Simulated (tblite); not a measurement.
C₂H₇N, charge -1, doublet, at the geometry of the source list (a state made from the parent by changing its charge; the spin is typed, not shown lowest); GFN1-xTB in tblite.

tblite was given this input:
```
$ tblite run mol.xyz --method gfn1 --charge -1 --spin 1 --etemp 2000 --json tblite.json --no-restart

# file mol.xyz
10

C      1.18970000     0.18650000     0.13320000
N     -0.00830000     0.19880000    -0.68070000
C     -1.20580000    -0.08280000     0.08390000
H      1.35830000    -0.76830000     0.65570000
H      1.10620000     0.97390000     0.88260000
H      2.04980000     0.39670000    -0.49920000
H      0.08390000    -0.48530000    -1.42740000
H     -1.17930000    -1.05360000     0.60350000
H     -2.06480000    -0.06590000    -0.58390000
H     -1.32970000     0.70000000     0.83240000
```

The log (banner, timings and long lists left out):

```
xTB calculator
 | screened Coulomb repulsion
 | Coulomb electrostatics
 |  * isotropic Klopman-Ohno-Mataga-Nishimoto electrostatics
 |  * onsite third-order electrostatics
 | DFT-D3(BJ) dispersion correction

halogen bonding energy    0.0000000000000E+00 Eh
repulsion energy          1.3568301215780E-01 Eh
dispersion energy        -2.1875254542394E-03 Eh
number of electrons       2.1000000000000E+01 e
integral cutoff           1.9731147476801E+01 bohr

------------------------------------------------------------
  cycle        total energy    energy error   density error
------------------------------------------------------------
      1     -11.18128655958  -1.1314782E+01   5.1511187E-01
      2     -11.20497101230  -2.3684453E-02   3.0164441E-01
      3     -11.20577659033  -8.0557802E-04   5.9080406E-02
      4     -11.20656916816  -7.9257784E-04   4.9777612E-03
      5     -11.20663639193  -6.7223765E-05   1.0977003E-03
      6     -11.20663053174   5.8601874E-06   1.1664598E-03
      7     -11.20663907764  -8.5459011E-06   3.9083702E-04
      8     -11.20663958585  -5.0820670E-07   1.1333950E-04
      9     -11.20663958771  -1.8576944E-09   2.3149716E-05
     10     -11.20663958791  -1.9851676E-10   6.4320777E-07
------------------------------------------------------------

electronic energy        -1.1340135074609E+01 Eh
total energy             -1.1206639587905E+01 Eh

Post processing:
 | Mayer-Wiberg bond orders

[Info] JSON dump of results written to 'tblite.json'
```
